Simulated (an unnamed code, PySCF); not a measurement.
Pulling on the N1–H2 bond in NH3 (SMILES N) (multiplicity 1 held, fragments rigid). Energies count from the point at 1.014 Å.
Geometry at that point (charge 0, multiplicity 1):
```xyz
4

N      0.0004    -0.0009     0.1116
H     -0.5856    -0.7374    -0.2646
H     -0.3489     0.8782    -0.2523
H      0.9319    -0.1345    -0.2646
```

U- levels take the lowest unrestricted solution at each point, which mixes spins at long bonds. Levels need not reach the same state.

Rows in 3-21G, 6-31G* carry no dispersion term and start afresh at each structure (6-31G* with six Cartesian d functions). MP2/6-31G* freezes PySCF's default core.

Programs: unnamed code (Gaussian basis) for Hartree–Fock, density functionals and correlated methods; PySCF for 3-21G rows, 6-31G* rows. Each number belongs to the level named beside it.

Problem. One of these levels gives 113.71 kcal/mol for the energy at R = 3.243 Å. Which one is it?
A) R-MP2/6-31G*
B) R-HF/3-21G
C) U-HF/cc-pVTZ
D) U-wB97X-V/cc-pVTZ

Solution. D, U-wB97X-V/cc-pVTZ. The others give 215.59 (R-HF/3-21G), 82.67 (U-HF/cc-pVTZ), 135.27 (R-MP2/6-31G*)

Doubts at one or more of the structures used: a restricted determinant that unrestricted orbitals would lower (R-HF/3-21G, R-MP2/6-31G*); a spin-contaminated determinant (U-HF/cc-pVTZ, U-wB97X-V/cc-pVTZ).

The unnamed code is a program for electronic structure.
